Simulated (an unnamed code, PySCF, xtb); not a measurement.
Lewis adducts of Ga(CH3)3. All species are isolated molecules in the gas phase. One relaxed conformer stands for each flexible species; it need not be the lowest. Strings in code marks are SMILES.

Quantity: electronic binding energy of the ligand (relaxed singlet parts, no counterpoise or zero-point term), in kcal/mol.

Level 1: frozen-core CCSD(T)/cc-pVTZ // PBE0-D3(BJ)/def2-SVP (unnamed code)
Level 2: M06-2X/def2-TZVP // PBE0-D3(BJ)/def2-SVP (PySCF)
Level 3: PBE-D3(BJ)/def2-TZVP // PBE0-D3(BJ)/def2-SVP (PySCF)
Level 4: GFN2-xTB (xtb)

```json
[
 {"species": "NCH: [Ga(CH3)3(NCH)]", "level 1": "10.8", "level 2": "10.3", "level 3": "8.65", "level 4": "16.6"},
 {"species": "CH3OH: [Ga(CH3)3(CH3OH)]", "level 1": "16.5", "level 2": "16.1", "level 3": "12.6", "level 4": "20.1"},
 {"species": "H2O: [Ga(CH3)3(H2O)]", "level 1": "14.2", "level 2": "14.1", "level 3": "11.5", "level 4": "19.2"}
]
```
